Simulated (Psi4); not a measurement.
# CH4O (methanol) at MP2/aug-cc-pVQZ (density fitting, density fitting for correlation, sweep point 3)

What is the vertical ionisation energy of CH4O (methanol) at MP2/aug-cc-pVQZ (density fitting, density fitting for correlation, sweep point 3)? 

The results are computed with Psi4 1.11.

**1. The system as given**

CH4O: 6 atoms, total charge 0, spin state singlet. SMILES: `CO`. Geometry: relaxed at PBE0-D4/def2-TZVP.

Bond lengths: C1–O2 1.409 Å, C1–H3 1.090 Å, C1–H4 1.097 Å, C1–H5 1.097 Å, O2–H6 0.959 Å. Angles: C1–O2–H6 108.5°, O2–C1–H3 107.0°, O2–C1–H4 112.4°, O2–C1–H5 112.4°, H3–C1–H4 108.1°, H3–C1–H5 108.1°, H4–C1–H5 108.6°.

**2. The energy at MP2/aug-cc-pVQZ (density fitting, density fitting for correlation, sweep point 3)**

input.in reads:

```
memory 1600 MB

molecule {
  C     -0.16705179    -0.39192920    -0.52099749
  O     -0.31180481     0.59809832     1.94660688
  H     -1.63404618    -1.83001078    -0.68200216
  H      1.66069132    -1.29181678    -0.90555676
  H     -0.51532831     1.04766416    -1.97174024
  H      0.96772875     1.86799427     2.13368977
  units au
  symmetry c1
}

set globals {
  basis aug-cc-pVQZ
  reference rhf
  puream true
  scf_type df
  num_frozen_docc 2
}

E, wfn = energy('mp2', return_wfn=True)
```

Run with:

```console
$ psi4 -i input.in -o input.out -n 1
```

input.out:

```text
[...]
  Running in c1 symmetry.
[...]
  Nuclear repulsion =   40.458002640286594
[...]
  Multiplicity = 1
[...]
  Nalpha       = 9
  Nbeta        = 9
[...]
    Number of basis functions: 344
[...]
   @DF-RHF iter   1:  -115.01339291816339   -6.11445e-01   1.23746e-03 DIIS/ADIIS
[...]
   @DF-RHF iter  10:  -115.09977282920880   -4.40963e-11   4.11526e-09 DIIS
[...]
    Orbital Energies [Eh]
    ---------------------
    Doubly Occupied:
       1A    -20.557048     2A    -11.270591     3A     -1.361541
       4A     -0.924642     5A     -0.694012     6A     -0.621110
       7A     -0.596451     8A     -0.502482     9A     -0.450788
[...]
  @DF-RHF Final Energy:  -115.09977282920880
   => Energetics <=
    Nuclear Repulsion Energy =             40.4580026402865940
    One-Electron Energy =                -237.1582199913671616
    Two-Electron Energy =                  81.6004445218717649
    Total Energy =                       -115.0997728292088027
[...]
 Multipole Moments:
 ------------------------------------------------------------------------------------
     Multipole            Electronic (a.u.)      Nuclear  (a.u.)        Total (a.u.)
 ------------------------------------------------------------------------------------
 L = 1.  Multiply by 2.5417464519 to convert [e a0] to [Debye]
 Dipole X            :         -0.1863222            0.6406786            0.4543564
 Dipole Y            :          0.5887159           -0.3895885            0.1991274
 Dipole Z            :          1.6708637           -2.1569239           -0.4860602
 Magnitude           :                                                    0.6945113
[...]
```

Run time: 8.4 s. Hardware: 1 thread of Intel Xeon Platinum 8488C (Sapphire Rapids), shared host; peak memory 0.98 GiB.

**3. The doublet cation at the same level**

ch4o.inp reads:

```
memory 1.6 GB

molecule molecule1 {
  1 2
  C     -0.16705179    -0.39192920    -0.52099749
  O     -0.31180481     0.59809832     1.94660688
  H     -1.63404618    -1.83001078    -0.68200216
  H      1.66069132    -1.29181678    -0.90555676
  H     -0.51532831     1.04766416    -1.97174024
  H      0.96772875     1.86799427     2.13368977
  units bohr
  symmetry c1
}

set globals {
  basis           aug-cc-pVQZ
  reference       uhf
  puream          true
  scf_type        df
  num_frozen_docc 2
  maxiter         150
}

e, wfn = energy('mp2', return_wfn=True)
print_variables()
```

Run with:

```console
$ psi4 -i ch4o.inp -o ch4o.out -n 1
```

ch4o.out:

```text
[...]
  Running in c1 symmetry.
[...]
  Nuclear repulsion =   40.458002640286594
[...]
  Multiplicity = 2
[...]
  Nalpha       = 9
  Nbeta        = 8
[...]
    Number of basis functions: 344
[...]
   @DF-UHF iter   1:  -114.65213838498332   -2.50190e-01   8.28980e-04 ADIIS/DIIS
[...]
   @DF-UHF iter  14:  -114.74289666439810   -2.74838e-11   5.00897e-09 DIIS
[...]
   @S^2 Observed:                7.621274373E-01
[...]
    Orbital Energies [Eh]
    ---------------------
    Alpha Occupied:
       1A    -21.058133     2A    -11.557158     3A     -1.844862
       4A     -1.262756     5A     -1.096381     6A     -1.089342
       7A     -0.989553     8A     -0.830586     9A     -0.820133
    Alpha Virtual:
      10A     -0.140220    11A     -0.095879    12A     -0.083415
      13A     -0.079467    14A     -0.053538    15A     -0.047143
      16A     -0.029716    17A     -0.025641    18A     -0.018021
      19A     -0.015525    20A     -0.008388    21A      0.014095
      22A      0.015514    23A      0.040577    24A      0.058228
      25A      0.073042    26A      0.077527    27A      0.085373
[...]
  @DF-UHF Final Energy:  -114.74289666439810
   => Energetics <=
    Nuclear Repulsion Energy =             40.4580026402865940
    One-Electron Energy =                -230.6556046459565437
    Two-Electron Energy =                  75.4547053412718469
    Total Energy =                       -114.7428966643981028
  UHF NO Occupations:
  HONO-2 :    7  A 1.9978469
  HONO-1 :    8  A 1.9977572
[...]
 Multipole Moments:
 ------------------------------------------------------------------------------------
     Multipole            Electronic (a.u.)      Nuclear  (a.u.)        Total (a.u.)
 ------------------------------------------------------------------------------------
 L = 1.  Multiply by 2.5417464519 to convert [e a0] to [Debye]
 Dipole X            :         -0.0710188            0.6406786            0.5696598
 Dipole Y            :          0.8136023           -0.3895885            0.4240138
 Dipole Z            :          1.9291549           -2.1569239           -0.2277690
 Magnitude           :                                                    0.7457739
[...]
```

It took 13 s on 1 thread of Intel Xeon Platinum 8488C (Sapphire Rapids), shared host; peak memory 0.98 GiB.

**4. Results**

Level: MP2/aug-cc-pVQZ (density fitting, density fitting for correlation, sweep point 3), 2 core orbitals frozen.

| quantity | value |
| --- | --- |
| singlet CH4O: total energy | -115.56293 Eh |
| singlet CH4O: HOMO energy (Hartree–Fock orbitals) | -12.27 eV |
| singlet CH4O: LUMO energy (Hartree–Fock orbitals) | 0.69 eV |
| singlet CH4O: HOMO–LUMO gap (Hartree–Fock orbitals) | 12.96 eV |
| singlet CH4O: correlation energy (2 core orbitals frozen) | -463.2 mEh |
| doublet cation: total energy | -115.14070 Eh |
| doublet cation: HOMO energy (Hartree–Fock orbitals) (highest over α and β) | -22.05 eV |
| doublet cation: LUMO energy (Hartree–Fock orbitals) (lowest over α and β) | -7.35 eV |
| doublet cation: correlation energy (2 core orbitals frozen) | -397.8 mEh |
| doublet cation: ⟨S²⟩ of the reference determinant | 0.762 |
| vertical ionisation energy (to the doublet cation) | 11.490 eV |

What this shows: The vertical ionisation energy comes to 11.49 eV (265 kcal/mol).
